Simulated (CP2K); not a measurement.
# C4H5N (3-butenenitrile) at r2SCAN/def2-SVP

What is the energy change on altering one bond length of C4H5N (3-butenenitrile) at r2SCAN/def2-SVP? 

The calculation is run with CP2K 2026.2.

**1. The molecule**

The species is C4H5N (10 atoms), meant as a singlet with charge 0. SMILES: `C=CCC#N`. The shape is that of a PBE0-D4/def2-TZVP optimisation. This is one conformer, not always the lowest.

Bond lengths: C1–C2 1.322 Å, C2–C3 1.502 Å, C3–C4 1.453 Å, C4–N5 1.149 Å, C1–H6 1.085 Å, C1–H7 1.083 Å, C2–H8 1.086 Å, C3–H9 1.096 Å, C3–H10 1.096 Å. Some angles: C1–C2–C3 125.6°, C2–C3–C4 113.9°, C3–C4–N5 179.2°, C1–C2–H8 120.3°, C3–C2–H8 114.1°, C2–C1–H6 121.8°, C2–C1–H7 120.8°, C2–C3–H9 110.1°, C2–C3–H10 110.1°, C4–C3–H9 108.3°.

**2. The energy at r2SCAN/def2-SVP**

The input, gas.inp:

```
&FORCE_EVAL
    METHOD QUICKSTEP
    &DFT
        BASIS_SET_FILE_NAME ./def2_svp.basis
        POTENTIAL_FILE_NAME POTENTIAL
        &QS
            METHOD GAPW
            EPS_DEFAULT 1.0E-10
        &END QS
        &MGRID
            CUTOFF 280
            REL_CUTOFF 50
            NGRIDS 4
        &END MGRID
        &POISSON
            PERIODIC NONE
            POISSON_SOLVER MULTIPOLE
        &END POISSON
        &SCF
            SCF_GUESS ATOMIC
            EPS_SCF 1.0E-07
            MAX_SCF 100
            ADDED_MOS 3
            &DIAGONALIZATION
                ALGORITHM STANDARD
            &END DIAGONALIZATION
            &MIXING
                METHOD BROYDEN_MIXING
                ALPHA 0.2
                NBUFFER 4
            &END MIXING
        &END SCF
        &XC
            &XC_FUNCTIONAL
                &MGGA_X_R2SCAN
                &END MGGA_X_R2SCAN
                &MGGA_C_R2SCAN
                &END MGGA_C_R2SCAN
            &END XC_FUNCTIONAL
        &END XC
        &PRINT
            &MOMENTS
                PERIODIC F
                REFERENCE COM
                MAX_MOMENT 1
            &END MOMENTS
            &MO ON
                ENERGIES T
                OCCUPATION_NUMBERS T
                NDIGITS 6
                &EACH
                    QS_SCF 0
                &END EACH
                ADD_LAST NUMERIC
            &END MO
            &LOWDIN ON
            &END LOWDIN
            &HIRSHFELD OFF
            &END HIRSHFELD
        &END PRINT
    &END DFT
    &SUBSYS
        &CELL
            ABC 10.6 10.8 10.1
            PERIODIC NONE
        &END CELL
        &COORD
            C     -1.129800    -0.688300    -0.726400
            C     -0.331500    -0.736700     0.326700
            C      0.719500     0.278700     0.674500
            C      0.811600     1.377200    -0.272100
            N      0.873900     2.238900    -1.029700
            H     -1.078900     0.123300    -1.444900
            H     -1.863000    -1.465500    -0.902800
            H     -0.403000    -1.561200     1.030500
            H      0.524400     0.697000     1.668600
            H      1.702000    -0.202800     0.738800
        &END COORD
        &TOPOLOGY
            &CENTER_COORDINATES
            &END CENTER_COORDINATES
        &END TOPOLOGY
        &KIND C
            BASIS_SET def2-SVP
            POTENTIAL ALL
            LEBEDEV_GRID 194
            RADIAL_GRID 100
        &END KIND
        &KIND N
            BASIS_SET def2-SVP
            POTENTIAL ALL
            LEBEDEV_GRID 194
            RADIAL_GRID 100
        &END KIND
        &KIND H
            BASIS_SET def2-SVP
            POTENTIAL ALL
            LEBEDEV_GRID 194
            RADIAL_GRID 100
        &END KIND
    &END SUBSYS
&END FORCE_EVAL
&GLOBAL
    PROJECT gas
    RUN_TYPE ENERGY
    PRINT_LEVEL MEDIUM
&END GLOBAL
```

Run with:

```console
OMP_NUM_THREADS=1 cp2k.psmp -i gas.inp > gas.out 2>&1
```

Output:

```text
CP2K| version string:                                       CP2K version 2026.2
[...]
 GLOBAL| Method name                                                        CP2K
[...]
 GLOBAL| Run type                                                         ENERGY
[...]
 DFT| Spin restricted Kohn-Sham (RKS) calculation                            RKS
 DFT| Multiplicity                                                             1
[...]
 DFT| Charge                                                                   0
[...]
 FUNCTIONAL| MGGA_X_R2SCAN:
[...]
 FUNCTIONAL| MGGA_C_R2SCAN:
[...]
 QS| Method:                                                                GAPW
[...]
 QS| Density cutoff [a.u.]:                                                140.0
[...]
 QS| Relative density cutoff [a.u.]:                                        25.0
[...]
                             - Atoms:                                         10
[...]
                             - Spherical basis functions:                     95
[...]
 Number of electrons:                                                         36
[...]
     1 NoMix/Diag. 0.20E+00    3.0     0.67655821      -210.6605530032 -2.11E+02
[...]
    40 Broy./Diag. 0.20E+00    3.6     0.00000005      -209.8516591219  6.13E-08
  *** SCF run converged in    40 steps ***
[...]
  Overlap energy of the core charge distribution:               0.00004272524045
  Self energy of the core charge distribution:               -171.30293301373641
  Core Hamiltonian energy:                                    -34.24299448196827
  Hartree energy:                                              67.20411842950632
  Exchange-correlation energy:                                -12.20878047287151
[...]
                     Mulliken Population Analysis
 #  Atom  Element  Kind  Atomic population                           Net charge
       1     C        1          6.033534                             -0.033534
       2     C        1          6.179806                             -0.179806
       3     C        1          5.824922                              0.175078
       4     C        1          6.276678                             -0.276678
       5     N        2          7.017655                             -0.017655
       6     H        3          0.937390                              0.062610
       7     H        3          0.944299                              0.055701
       8     H        3          0.953597                              0.046403
       9     H        3          0.915847                              0.084153
      10     H        3          0.916273                              0.083727
 # Total charge                             36.000000                 -0.000000
[...]
  Dipole moment [Debye]
    X= -0.2662472E+00 Y= -0.2842913E+01 Z=  0.2406676E+01  Total=      3.7343184
 ENERGY| Total FORCE_EVAL ( QS ) energy [hartree]           -209.851659121940884
[...]
```

It took 2.4 min on 1 thread of Arm Neoverse N1, shared host; peak memory 0.97 GiB.

**3. The distorted shape, same level**

The input, run.inp:

```
&FORCE_EVAL
  METHOD QUICKSTEP
  &DFT
    BASIS_SET_FILE_NAME ./def2_svp.basis
    POTENTIAL_FILE_NAME POTENTIAL
    CHARGE 0
    MULTIPLICITY 1
    &QS
      METHOD GAPW
      EPS_DEFAULT 1.0E-10
    &END
    &MGRID
      CUTOFF 280
      REL_CUTOFF 50
      NGRIDS 4
    &END
    &POISSON
      PERIODIC NONE
      POISSON_SOLVER MULTIPOLE
    &END
    &SCF
      SCF_GUESS ATOMIC
      EPS_SCF 1.0E-07
      MAX_SCF 80
      ADDED_MOS 5
      &DIAGONALIZATION
        ALGORITHM STANDARD
      &END
      &MIXING
        METHOD DIRECT_P_MIXING
        ALPHA 0.4
      &END
    &END
    &XC
      &XC_FUNCTIONAL
        &MGGA_X_R2SCAN
        &END
        &MGGA_C_R2SCAN
        &END
      &END
    &END
    &PRINT
      &MOMENTS
        PERIODIC F
        REFERENCE COM
        MAX_MOMENT 1
      &END
      &MO ON
        ENERGIES T
        OCCUPATION_NUMBERS T
        NDIGITS 6
        &EACH
          QS_SCF 0
        &END
        ADD_LAST NUMERIC
      &END
      &LOWDIN ON
      &END
      &HIRSHFELD OFF
      &END
    &END
  &END
  &SUBSYS
    &CELL
      ABC [angstrom] 10.6 10.8 10.3
      PERIODIC NONE
    &END
    &COORD
      C     -1.145071    -0.931794    -0.510838
      C     -0.346771    -0.980194     0.542262
      C      0.704229     0.035206     0.890062
      C      0.796329     1.133706    -0.056538
      N      0.858629     1.995406    -0.814138
      H     -1.078900     0.123300    -1.444900
      H     -1.878271    -1.708994    -0.687238
      H     -0.418271    -1.804694     1.246062
      H      0.509129     0.453506     1.884162
      H      1.686729    -0.446294     0.954362
    &END
    &TOPOLOGY
      &CENTER_COORDINATES
      &END
    &END
    &KIND C
      BASIS_SET def2-SVP
      POTENTIAL ALL
      LEBEDEV_GRID 194
      RADIAL_GRID 100
    &END
    &KIND N
      BASIS_SET def2-SVP
      POTENTIAL ALL
      LEBEDEV_GRID 194
      RADIAL_GRID 100
    &END
    &KIND H
      BASIS_SET def2-SVP
      POTENTIAL ALL
      LEBEDEV_GRID 194
      RADIAL_GRID 100
    &END
  &END
&END

&GLOBAL
  PROJECT run
  RUN_TYPE ENERGY
  PRINT_LEVEL MEDIUM
&END
```

Run with:

```console
OMP_NUM_THREADS=1 cp2k.psmp -i run.inp > run.out 2>&1
```

Output, shortened:

```text
CP2K| version string:                                       CP2K version 2026.2
[...]
 GLOBAL| Method name                                                        CP2K
[...]
 GLOBAL| Run type                                                         ENERGY
[...]
 DFT| Spin restricted Kohn-Sham (RKS) calculation                            RKS
 DFT| Multiplicity                                                             1
[...]
 DFT| Charge                                                                   0
[...]
 FUNCTIONAL| MGGA_X_R2SCAN:
[...]
 FUNCTIONAL| MGGA_C_R2SCAN:
[...]
 QS| Method:                                                                GAPW
[...]
 QS| Density cutoff [a.u.]:                                                140.0
[...]
 QS| Relative density cutoff [a.u.]:                                        25.0
[...]
                             - Atoms:                                         10
[...]
                             - Spherical basis functions:                     95
[...]
 Number of electrons:                                                         36
[...]
     1 P_Mix/Diag. 0.40E+00    3.0     0.67218909      -210.5637194500 -2.11E+02
[...]
    21 DIIS/Diag.  0.13E-06    3.3     0.00000006      -209.8150707382  1.71E-13
  *** SCF run converged in    21 steps ***
[...]
  Overlap energy of the core charge distribution:               0.00004173042701
  Self energy of the core charge distribution:               -171.30293301373641
  Core Hamiltonian energy:                                    -34.47218172733771
  Hartree energy:                                              67.39661952941063
  Exchange-correlation energy:                                -12.11975581269904
[...]
                     Mulliken Population Analysis
 #  Atom  Element  Kind  Atomic population                           Net charge
       1     C        1          6.123680                             -0.123680
       2     C        1          6.147506                             -0.147506
       3     C        1          5.837701                              0.162299
       4     C        1          6.262954                             -0.262954
       5     N        2          7.020136                             -0.020136
[...]
  Dipole moment [Debye]
    X= -0.2299623E+00 Y= -0.2889338E+01 Z=  0.2495097E+01  Total=      3.8244823
 ENERGY| Total FORCE_EVAL ( QS ) energy [hartree]           -209.815070738151292
[...]
```

Run time: 72 s. Hardware: 1 thread of Arm Neoverse N1, shared host; peak memory 0.7 GiB.

**4. Summary of results**

Level: r2SCAN/def2-SVP.

| quantity | value |
| --- | --- |
| first shape: total energy | -209.85166 Eh |
| first shape: dipole moment | 3.73 D |
| first shape: HOMO energy | -7.10 eV |
| first shape: LUMO energy | -0.83 eV |
| first shape: HOMO–LUMO gap | 6.27 eV |
| distorted shape: total energy | -209.81507 Eh |
| distorted shape: dipole moment | 3.82 D |
| distorted shape: HOMO energy | -7.12 eV |
| distorted shape: LUMO energy | -0.82 eV |
| distorted shape: HOMO–LUMO gap | 6.30 eV |
| energy change with the C1–H6 bond stretched from 1.085 to 1.411 Å | 0.996 eV |

What this shows: With the C1–H6 bond stretched from 1.085 to 1.411 Å the energy rises by 1.00 eV (96.1 kJ/mol). The first shape isn't relaxed at this level, so the change isn't measured from a minimum.
